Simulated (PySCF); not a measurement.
C4H4F (charge +1).
SMILES with atom numbers: `[CH3:1][c:2]1[cH+:3][c:4]1[F:5]` (hydrogens: H6, H7, H8 on C1; H9 on C3)

The same species was optimised twice, with GFN2-xTB and with PBE0-D3(BJ)/def2-SVP (PySCF), and the same property calculations (PySCF, gas phase) were run on both structures.

```
  coordinate  GFN2-xTB  PBE0-D3(BJ)/def2-SVP  change
   C1–C2 (Å)     1.425                 1.455  +0.030
   C2–C4 (Å)     1.397                 1.373  -0.024
   C3–H9 (Å)     1.072                 1.094  +0.022
   C2–C3 (Å)     1.403                 1.389  -0.014
   C3–C4 (Å)     1.367                 1.354  -0.013
   C1–H6 (Å)     1.089                 1.096  +0.007
   C1–H8 (Å)     1.097                 1.104  +0.007
   C1–H7 (Å)     1.096                 1.103  +0.007
   C4–F5 (Å)     1.265                 1.259  -0.006
C4–C3–H9 (°)     149.6                 152.2    +2.6
C2–C3–H9 (°)     149.8                 147.7    -2.1
H7–C1–H8 (°)     104.1                 106.1    +2.0
C1–C2–C3 (°)     150.4                 149.0    -1.4
C1–C2–C4 (°)     151.1                 152.3    +1.2
C2–C1–H8 (°)     109.7                 108.7    -1.0
C2–C1–H7 (°)     109.8                 108.9    -0.9
C2–C3–C4 (°)      60.6                  60.1    -0.5
```

Rotational constants: A = 12516, B = 3734, C = 2926 MHz (GFN2-xTB) against A = 12691, B = 3726, C = 2933 MHz (PBE0-D3(BJ)/def2-SVP). Point groups within 0.08 Å: Cs and Cs.

On the GFN2-xTB structure: HOMO (eV) -16.01 [PBE0/pcSseg-1]; LUMO (eV) -7.39 [PBE0/pcSseg-1]; GIAO shielding of C1 (ppm) 171.9 [PBE0/pcSseg-1]; GIAO shielding of C2 (ppm) 1.7 [PBE0/pcSseg-1]; GIAO shielding of C3 (ppm) 23.7 [PBE0/pcSseg-1]; GIAO shielding of C4 (ppm) 0.7 [PBE0/pcSseg-1]; GIAO shielding of F5 (ppm) 225.8 [PBE0/pcSseg-1].

Task: What do these properties become on the PBE0-D3(BJ)/def2-SVP structure?

Result: 
| property | level | on GFN2-xTB | on PBE0-D3(BJ)/def2-SVP | change |
| --- | --- | --- | --- | --- |
| HOMO (eV) | PBE0/pcSseg-1 | -16.01 | -16.09 | -0.08 |
| LUMO (eV) | PBE0/pcSseg-1 | -7.39 | -7.35 | +0.04 |
| energy, GFN2-xTB geometry as zero (kcal/mol) | PBE0/pcSseg-1 | 0.0 | -1.3 | -1.3 |
| GIAO shielding of C1 (ppm) | PBE0/pcSseg-1 | 171.9 | 169.4 | -2.5 |
| GIAO shielding of C2 (ppm) | PBE0/pcSseg-1 | 1.7 | 4.1 | +2.4 |
| GIAO shielding of C3 (ppm) | PBE0/pcSseg-1 | 23.7 | 23.9 | +0.2 |
| GIAO shielding of C4 (ppm) | PBE0/pcSseg-1 | 0.7 | 6.0 | +5.3 |
| GIAO shielding of F5 (ppm) | PBE0/pcSseg-1 | 225.8 | 234.2 | +8.4 |

The heavy atoms differ by 0.014 Å rms after alignment. Among all bonds C1–C2 changes most (+0.030 Å). Changes are differences of the printed values. Neither structure is proved a minimum here. Geometry: PBE0-D3(BJ)/def2-SVP; no solvent, vibrations or thermal averaging.

Wall time of the runs with 9 atoms in the input: PBE0/pcSseg-1 NMR shielding (2 runs), 5.4 to 17 s each; PBE0-D3(BJ)/def2-SVP geometry optimisation, 13 s. They ran on one thread (processor not recorded). The times give a sense of scale, and aren't a controlled comparison.
